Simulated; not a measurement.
# Nudged elastic band run: H₈NPSi

Input file:

```yaml
crystal:
  periodic: [false, false, false]
  atoms:
    - { symbol: Si, position_ang: [0.879246, -0.173125, -0.256707] }
    - { symbol: H, position_ang: [1.108647, -0.197339, 1.218979] }
    - { symbol: "N", position_ang: [2.306032, 0.072813, -1.227338] }
    - { symbol: H, position_ang: [2.996067, -0.656516, -1.232737] }
    - { symbol: H, position_ang: [2.766175, 0.962815, -1.162036] }
    - { symbol: H, position_ang: [-0.069909, 0.933353, -0.544973] }
    - { symbol: H, position_ang: [0.282011, -1.478496, -0.640392] }
    - { symbol: P, position_ang: [-3.977418, 0.194312, 1.842031] }
    - { symbol: H, position_ang: [-3.586303, -0.408186, 0.618312] }
    - { symbol: H, position_ang: [-4.102179, -1.02734, 2.554246] }
    - { symbol: H, position_ang: [-2.655267, 0.465608, 2.278914] }
basis:
  gaussian: { orbitals: cc-pVDZ }
hamiltonian:
  xc: hf
neb:
  order_check: false
  images: 5
  f_tol: 0.03
  max_iterations: 60
  final_atoms:
    - { symbol: Si, position_ang: [-0.55957165, -0.42301718, -0.81633463] }
    - { symbol: H, position_ang: [1.11135003, -0.01368667, 2.87772098] }
    - { symbol: "N", position_ang: [0.8319396, 0.25525695, -0.01008697] }
    - { symbol: H, position_ang: [1.73121747, -0.13952518, -0.22205286] }
    - { symbol: H, position_ang: [0.90881905, 1.25612146, 0.02773376] }
    - { symbol: H, position_ang: [-0.68420291, -0.08549931, -2.26603495] }
    - { symbol: H, position_ang: [-0.45422673, -1.90000279, -0.70049359] }
    - { symbol: P, position_ang: [-2.39951192, 0.4586664, 0.19825644] }
    - { symbol: H, position_ang: [-3.35176409, -0.25915123, -0.57068351] }
    - { symbol: H, position_ang: [-2.4137973, -0.41765274, 1.31292602] }
    - { symbol: H, position_ang: [1.22685045, -0.0436107, 3.61734831] }
  initial_path:
    images:
      - { positions_ang: [[0.879246, -0.173125, -0.256707], [1.108647, -0.197339, 1.218979], [2.306032, 0.072813, -1.227338], [2.996067, -0.656516, -1.232737], [2.766175, 0.962815, -1.162036], [-0.069909, 0.933353, -0.544973], [0.282011, -1.478496, -0.640392], [-3.977418, 0.194312, 1.842031], [-3.586303, -0.408186, 0.618312], [-4.102179, -1.02734, 2.554246], [-2.655267, 0.465608, 2.278914]] }
      - { positions_ang: [[0.58589264, -0.11519532, -0.17137196], [0.74280549, -0.14020826, 1.41567371], [2.10780544, 0.04563906, -1.02432907], [2.73019522, -0.74741339, -1.09375215], [2.58453205, 0.94398742, -1.03483795], [-0.27289171, 1.0243493, -0.51823686], [-0.04681747, -1.37768578, -0.59347019], [-3.43460192, 0.13428763, 1.49371628], [-3.43424339, -0.55577083, 0.40757905], [-3.53292897, -0.82884603, 2.41763167], [-2.08264539, 0.3047552, 2.14969646]] }
      - { positions_ang: [[0.29253928, -0.05726565, -0.08603691], [0.37696398, -0.08307752, 1.61236843], [1.90957888, 0.01846512, -0.82132014], [2.46432345, -0.83831078, -0.95476729], [2.40288911, 0.92515985, -0.90763991], [-0.47587442, 1.1153456, -0.49150071], [-0.37564593, -1.27687556, -0.54654838], [-2.89178584, 0.07426326, 1.14540157], [-3.28218378, -0.70335567, 0.19684609], [-2.96367895, -0.63035205, 2.28101733], [-1.51002377, 0.14390239, 2.02047892]] }
      - { positions_ang: [[-0.00081408, 0.00066403, -0.00070187], [0.01112247, -0.02594678, 1.80906314], [1.71135231, -0.00870882, -0.61831121], [2.19845167, -0.92920817, -0.81578244], [2.22124616, 0.90633227, -0.78044186], [-0.67885712, 1.2063419, -0.46476457], [-0.7044744, -1.17606533, -0.49962656], [-2.34896977, 0.01423889, 0.79708685], [-3.13012417, -0.8509405, -0.01388686], [-2.39442892, -0.43185808, 2.144403], [-0.93740216, -0.01695041, 1.89126138]] }
      - { positions_ang: [[-0.1870666, -0.14056304, -0.27257945], [0.37786499, -0.02186008, 2.16528242], [1.41821474, 0.07927977, -0.4155698], [2.04270694, -0.6659805, -0.61787258], [1.78377046, 1.02292867, -0.51104999], [-0.68063905, 0.77572816, -1.06518803], [-0.62105851, -1.41737782, -0.56658224], [-2.36581715, 0.16238139, 0.59747671], [-3.20400415, -0.65367741, -0.19948574], [-2.40088505, -0.42712296, 1.86724401], [-0.21598462, -0.02583718, 2.46662369]] }
      - { positions_ang: [[-0.37331913, -0.28179011, -0.54445704], [0.74460751, -0.01777338, 2.5215017], [1.12507717, 0.16726836, -0.21282838], [1.8869622, -0.40275284, -0.41996272], [1.34629476, 1.13952506, -0.24165812], [-0.68242098, 0.34511443, -1.66561149], [-0.53764262, -1.65869031, -0.63353791], [-2.38266453, 0.31052389, 0.39786658], [-3.27788412, -0.45641432, -0.38508463], [-2.40734117, -0.42238785, 1.59008501], [0.50543292, -0.03472394, 3.041986]] }
      - { positions_ang: [[-0.55957165, -0.42301718, -0.81633463], [1.11135003, -0.01368667, 2.87772098], [0.8319396, 0.25525695, -0.01008697], [1.73121747, -0.13952518, -0.22205286], [0.90881905, 1.25612146, 0.02773376], [-0.68420291, -0.08549931, -2.26603495], [-0.45422673, -1.90000279, -0.70049359], [-2.39951192, 0.4586664, 0.19825644], [-3.35176409, -0.25915123, -0.57068351], [-2.4137973, -0.41765274, 1.31292602], [1.22685045, -0.0436107, 3.61734831]] }
```

Launched with:

```bash
$ dft run input.yaml --threads 1 --pin off --max-ram 2048MiB --backend cpu --events-out ev --progress --plain --runs-dir out
```

Output, in part (warnings, iteration lines):

```
NEB end point (image 0): max|allowed force component| = 2.692e-2 eV/Å (the criterion of neb.relax_end_points is 1.000e-2)
NEB end point (image 6): max|allowed force component| = 1.804e-2 eV/Å (the criterion of neb.relax_end_points is 1.000e-2)
NEB iter   1: max|band force component| = 1.158e1 eV/Å  barrier→ = 6.3237 eV  barrier← = 6.0702 eV  Δτ_max = 0.2000 Å  (231 SCF iters)
NEB iter   2: max|band force component| = 2.260e0 eV/Å  barrier→ = 4.4114 eV  barrier← = 4.1578 eV  Δτ_max = 0.2000 Å  (150 SCF iters)
NEB iter   3: max|band force component| = 2.262e0 eV/Å  barrier→ = 3.6937 eV  barrier← = 3.4402 eV  Δτ_max = 0.2000 Å  (150 SCF iters)
NEB iter   4: max|band force component| = 9.829e-1 eV/Å  barrier→ = 3.2337 eV  barrier← = 2.9801 eV  Δτ_max = 0.1998 Å  (149 SCF iters)
NEB iter   5: max|band force component| = 1.421e0 eV/Å  barrier→ = 2.9427 eV  barrier← = 2.6892 eV  Δτ_max = 0.0999 Å  (143 SCF iters)
NEB iter   6: max|band force component| = 1.007e0 eV/Å  barrier→ = 2.7399 eV  barrier← = 2.4864 eV  Δτ_max = 0.1001 Å  (151 SCF iters)
NEB iter   7: max|band force component| = 6.631e-1 eV/Å  barrier→ = 2.5865 eV  barrier← = 2.3330 eV  CI = image 3  Δτ_max = 0.2000 Å  (153 SCF iters)
NEB iter   8: max|band force component| = 1.171e0 eV/Å  barrier→ = 2.6340 eV  barrier← = 2.3805 eV  CI = image 3  Δτ_max = 0.1002 Å  (149 SCF iters)
NEB iter   9: max|band force component| = 1.261e0 eV/Å  barrier→ = 2.8042 eV  barrier← = 2.5507 eV  CI = image 3  Δτ_max = 0.1997 Å  (152 SCF iters)
NEB iter  10: max|band force component| = 1.184e0 eV/Å  barrier→ = 3.2107 eV  barrier← = 2.9572 eV  CI = image 3  Δτ_max = 0.2000 Å  (149 SCF iters)
NEB iter  11: max|band force component| = 1.070e0 eV/Å  barrier→ = 3.5557 eV  barrier← = 3.3021 eV  CI = image 3  Δτ_max = 0.1942 Å  (148 SCF iters)
NEB iter  12: max|band force component| = 9.516e-1 eV/Å  barrier→ = 3.8009 eV  barrier← = 3.5473 eV  CI = image 3  Δτ_max = 0.1007 Å  (151 SCF iters)
NEB iter  13: max|band force component| = 6.036e-1 eV/Å  barrier→ = 3.6879 eV  barrier← = 3.4343 eV  CI = image 3  Δτ_max = 0.1210 Å  (147 SCF iters)
NEB iter  14: max|band force component| = 4.067e-1 eV/Å  barrier→ = 3.6352 eV  barrier← = 3.3817 eV  CI = image 3  Δτ_max = 0.1977 Å  (157 SCF iters)
NEB iter  15: max|band force component| = 5.886e-1 eV/Å  barrier→ = 3.6022 eV  barrier← = 3.3486 eV  CI = image 3  Δτ_max = 0.0992 Å  (150 SCF iters)
NEB iter  16: max|band force component| = 3.457e-1 eV/Å  barrier→ = 3.5723 eV  barrier← = 3.3188 eV  CI = image 3  Δτ_max = 0.0999 Å  (146 SCF iters)
NEB iter  17: max|band force component| = 2.780e-1 eV/Å  barrier→ = 3.5537 eV  barrier← = 3.3002 eV  CI = image 3  Δτ_max = 0.1002 Å  (148 SCF iters)
NEB iter  18: max|band force component| = 2.980e-1 eV/Å  barrier→ = 3.5379 eV  barrier← = 3.2843 eV  CI = image 3  Δτ_max = 0.1005 Å  (147 SCF iters)
NEB iter  19: max|band force component| = 2.178e-1 eV/Å  barrier→ = 3.5254 eV  barrier← = 3.2718 eV  CI = image 3  Δτ_max = 0.1005 Å  (145 SCF iters)
NEB iter  20: max|band force component| = 1.935e-1 eV/Å  barrier→ = 3.5145 eV  barrier← = 3.2610 eV  CI = image 3  Δτ_max = 0.1002 Å  (151 SCF iters)
NEB iter  21: max|band force component| = 1.676e-1 eV/Å  barrier→ = 3.5065 eV  barrier← = 3.2530 eV  CI = image 3  Δτ_max = 0.1001 Å  (151 SCF iters)
NEB iter  22: max|band force component| = 1.625e-1 eV/Å  barrier→ = 3.5037 eV  barrier← = 3.2501 eV  CI = image 3  Δτ_max = 0.1001 Å  (151 SCF iters)
NEB iter  23: max|band force component| = 1.893e-1 eV/Å  barrier→ = 3.5057 eV  barrier← = 3.2522 eV  CI = image 3  Δτ_max = 0.0500 Å  (152 SCF iters)
NEB iter  24: max|band force component| = 1.891e-1 eV/Å  barrier→ = 3.5020 eV  barrier← = 3.2484 eV  CI = image 3  Δτ_max = 0.0251 Å  (148 SCF iters)
NEB iter  25: max|band force component| = 1.804e-1 eV/Å  barrier→ = 3.5018 eV  barrier← = 3.2483 eV  CI = image 3  Δτ_max = 0.0251 Å  (126 SCF iters)
NEB iter  26: max|band force component| = 1.589e-1 eV/Å  barrier→ = 3.5017 eV  barrier← = 3.2482 eV  CI = image 3  Δτ_max = 0.0250 Å  (126 SCF iters)
NEB iter  27: max|band force component| = 1.331e-1 eV/Å  barrier→ = 3.5017 eV  barrier← = 3.2481 eV  CI = image 3  Δτ_max = 0.0250 Å  (126 SCF iters)
NEB iter  28: max|band force component| = 1.032e-1 eV/Å  barrier→ = 3.5016 eV  barrier← = 3.2481 eV  CI = image 3  Δτ_max = 0.0250 Å  (126 SCF iters)
NEB iter  29: max|band force component| = 7.740e-2 eV/Å  barrier→ = 3.5016 eV  barrier← = 3.2481 eV  CI = image 3  Δτ_max = 0.0250 Å  (118 SCF iters)
NEB iter  30: max|band force component| = 7.647e-2 eV/Å  barrier→ = 3.5016 eV  barrier← = 3.2480 eV  CI = image 3  Δτ_max = 0.0250 Å  (120 SCF iters)
NEB iter  31: max|band force component| = 7.410e-2 eV/Å  barrier→ = 3.5016 eV  barrier← = 3.2481 eV  CI = image 3  Δτ_max = 0.0250 Å  (119 SCF iters)
NEB iter  32: max|band force component| = 7.330e-2 eV/Å  barrier→ = 3.5016 eV  barrier← = 3.2481 eV  CI = image 3  Δτ_max = 0.0250 Å  (118 SCF iters)
NEB iter  33: max|band force component| = 7.205e-2 eV/Å  barrier→ = 3.5016 eV  barrier← = 3.2480 eV  CI = image 3  Δτ_max = 0.0250 Å  (117 SCF iters)
NEB iter  34: max|band force component| = 7.069e-2 eV/Å  barrier→ = 3.5016 eV  barrier← = 3.2480 eV  CI = image 3  Δτ_max = 0.0500 Å  (115 SCF iters)
NEB iter  35: max|band force component| = 6.779e-2 eV/Å  barrier→ = 3.5016 eV  barrier← = 3.2480 eV  CI = image 3  Δτ_max = 0.0500 Å  (127 SCF iters)
NEB iter  36: max|band force component| = 6.333e-2 eV/Å  barrier→ = 3.5016 eV  barrier← = 3.2480 eV  CI = image 3  Δτ_max = 0.0500 Å  (127 SCF iters)
NEB iter  37: max|band force component| = 6.913e-2 eV/Å  barrier→ = 3.5016 eV  barrier← = 3.2480 eV  CI = image 3  Δτ_max = 0.0250 Å  (120 SCF iters)
NEB iter  38: max|band force component| = 7.329e-2 eV/Å  barrier→ = 3.5016 eV  barrier← = 3.2480 eV  CI = image 3  Δτ_max = 0.0125 Å  (111 SCF iters)
NEB iter  39: max|band force component| = 6.848e-2 eV/Å  barrier→ = 3.5016 eV  barrier← = 3.2480 eV  CI = image 3  Δτ_max = 0.0125 Å  (110 SCF iters)
NEB iter  40: max|band force component| = 5.447e-2 eV/Å  barrier→ = 3.5016 eV  barrier← = 3.2480 eV  CI = image 3  Δτ_max = 0.0125 Å  (111 SCF iters)
NEB iter  41: max|band force component| = 4.672e-2 eV/Å  barrier→ = 3.5016 eV  barrier← = 3.2480 eV  CI = image 3  Δτ_max = 0.0125 Å  (108 SCF iters)
NEB iter  42: max|band force component| = 3.952e-2 eV/Å  barrier→ = 3.5016 eV  barrier← = 3.2480 eV  CI = image 3  Δτ_max = 0.0250 Å  (109 SCF iters)
NEB iter  43: max|band force component| = 4.130e-2 eV/Å  barrier→ = 3.5016 eV  barrier← = 3.2480 eV  CI = image 3  Δτ_max = 0.0250 Å  (108 SCF iters)
NEB iter  44: max|band force component| = 5.187e-2 eV/Å  barrier→ = 3.5016 eV  barrier← = 3.2480 eV  CI = image 3  Δτ_max = 0.0125 Å  (107 SCF iters)
NEB iter  45: max|band force component| = 4.408e-2 eV/Å  barrier→ = 3.5016 eV  barrier← = 3.2480 eV  CI = image 3  Δτ_max = 0.0125 Å  (107 SCF iters)
NEB iter  46: max|band force component| = 4.367e-2 eV/Å  barrier→ = 3.5016 eV  barrier← = 3.2480 eV  CI = image 3  Δτ_max = 0.0125 Å  (107 SCF iters)
NEB iter  47: max|band force component| = 4.054e-2 eV/Å  barrier→ = 3.5016 eV  barrier← = 3.2480 eV  CI = image 3  Δτ_max = 0.0125 Å  (106 SCF iters)
NEB iter  48: max|band force component| = 4.099e-2 eV/Å  barrier→ = 3.5016 eV  barrier← = 3.2480 eV  CI = image 3  Δτ_max = 0.0125 Å  (106 SCF iters)
NEB iter  49: max|band force component| = 4.509e-2 eV/Å  barrier→ = 3.5016 eV  barrier← = 3.2480 eV  CI = image 3  Δτ_max = 0.0250 Å  (105 SCF iters)
NEB iter  50: max|band force component| = 4.468e-2 eV/Å  barrier→ = 3.5016 eV  barrier← = 3.2480 eV  CI = image 3  Δτ_max = 0.0250 Å  (104 SCF iters)
NEB iter  51: max|band force component| = 5.355e-2 eV/Å  barrier→ = 3.5016 eV  barrier← = 3.2480 eV  CI = image 3  Δτ_max = 0.0125 Å  (104 SCF iters)
NEB iter  52: max|band force component| = 5.912e-2 eV/Å  barrier→ = 3.5016 eV  barrier← = 3.2480 eV  CI = image 3  Δτ_max = 0.0063 Å  (104 SCF iters)
NEB iter  53: max|band force component| = 5.680e-2 eV/Å  barrier→ = 3.5016 eV  barrier← = 3.2480 eV  CI = image 3  Δτ_max = 0.0063 Å  (102 SCF iters)
NEB iter  54: max|band force component| = 4.929e-2 eV/Å  barrier→ = 3.5016 eV  barrier← = 3.2480 eV  CI = image 3  Δτ_max = 0.0063 Å  (104 SCF iters)
NEB iter  55: max|band force component| = 4.205e-2 eV/Å  barrier→ = 3.5016 eV  barrier← = 3.2480 eV  CI = image 3  Δτ_max = 0.0063 Å  (104 SCF iters)
NEB iter  56: max|band force component| = 4.038e-2 eV/Å  barrier→ = 3.5016 eV  barrier← = 3.2480 eV  CI = image 3  Δτ_max = 0.0125 Å  (105 SCF iters)
NEB iter  57: max|band force component| = 3.925e-2 eV/Å  barrier→ = 3.5016 eV  barrier← = 3.2480 eV  CI = image 3  Δτ_max = 0.0250 Å  (106 SCF iters)
NEB iter  58: max|band force component| = 4.420e-2 eV/Å  barrier→ = 3.5016 eV  barrier← = 3.2480 eV  CI = image 3  Δτ_max = 0.0250 Å  (106 SCF iters)
NEB iter  59: max|band force component| = 3.914e-2 eV/Å  barrier→ = 3.5016 eV  barrier← = 3.2480 eV  CI = image 3  Δτ_max = 0.0250 Å  (105 SCF iters)
NEB iter  60: max|band force component| = 3.900e-2 eV/Å  barrier→ = 3.5016 eV  barrier← = 3.2480 eV  CI = image 3  Δτ_max = 0.0250 Å  (104 SCF iters)
Error: NEB band did not converge after 60 iterations: max|band force component| = 3.90e-2 eV/Å (threshold 3.0e-2); raise `neb.max_iterations` in a new run, which can start from the last band evaluated (`neb.initial_path`, with `crystal.atoms` and `neb.final_atoms` set to its first and last images), …
```

It did not converge within its limit. The band didn't meet its force threshold, so its energies are provisional: the largest band force was still 0.04 eV/Å, and over the last iterations the top stayed at 3.50 eV. Neighbouring images lie up to 2.4 Å apart, so the band is torn or far too coarse. The orbitals stay closed-shell, which can raise the energy where a bond breaks towards radicals; this wasn't checked here.

Final band (atoms are numbered from 1 in the order of the input):

```json
{"image": "0", "path coordinate (Å)": "0.00", "energy (kcal/mol)": "0.0", "Si1–H2 (Å)": "1.49", "P8–H11 (Å)": "1.42", "Si1–P8 (Å)": "5.30"}
{"image": "1", "path coordinate (Å)": "2.12", "energy (kcal/mol)": "0.1", "Si1–H2 (Å)": "1.49", "P8–H11 (Å)": "1.42", "Si1–P8 (Å)": "5.01"}
{"image": "2", "path coordinate (Å)": "4.24", "energy (kcal/mol)": "2.1", "Si1–H2 (Å)": "1.49", "P8–H11 (Å)": "1.42", "Si1–P8 (Å)": "3.83"}
{"image": "3", "path coordinate (Å)": "6.36", "energy (kcal/mol)": "80.7", "Si1–H2 (Å)": "1.77", "P8–H11 (Å)": "2.04", "Si1–P8 (Å)": "2.74"}
{"image": "4", "path coordinate (Å)": "8.75", "energy (kcal/mol)": "14.7", "Si1–H2 (Å)": "3.05", "P8–H11 (Å)": "3.06", "Si1–P8 (Å)": "2.31"}
{"image": "5", "path coordinate (Å)": "11.14", "energy (kcal/mol)": "9.4", "Si1–H2 (Å)": "3.75", "P8–H11 (Å)": "3.91", "Si1–P8 (Å)": "2.30"}
{"image": "6", "path coordinate (Å)": "13.53", "energy (kcal/mol)": "5.8", "Si1–H2 (Å)": "4.07", "P8–H11 (Å)": "5.01", "Si1–P8 (Å)": "2.28"}
```

Time of the run: 6.4 min on 1 thread of Arm Neoverse V2, with other jobs on the host, peak memory 0.17 GiB.
